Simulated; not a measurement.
# Width of the whole s-p valence band of rock-salt NaI at several levels of theory

No measured value is used here.

| level (code) | value (eV) |
|---|---|
| LDA | 11.12 |
| BLYP | 11.05 |
| PBE | 11.02 |
| PBEsol | 11.06 |
| RPBE | … |
| r²SCAN | 11.34 |
| B3LYP (VWN-RPA form) | … |
| HSE06 | 11.95 |
| PBE0 | 12.01 |
| r²SCAN0 | … |
| Hartree–Fock | 14.85 |

### Question
Some entries are withheld; supply them.

### Answer

- RPBE, value (eV): 10.97
- B3LYP (VWN-RPA form), value (eV): 11.85
- r²SCAN0, value (eV): 12.24

Widths are read from band energies on the run's k points.  Values are at the measured cell. Cutoffs and k meshes differ between the levels. The program's density-functional and Hartree–Fock values are scalar-relativistic unless marked +SOC, with PAW data made under PBE.
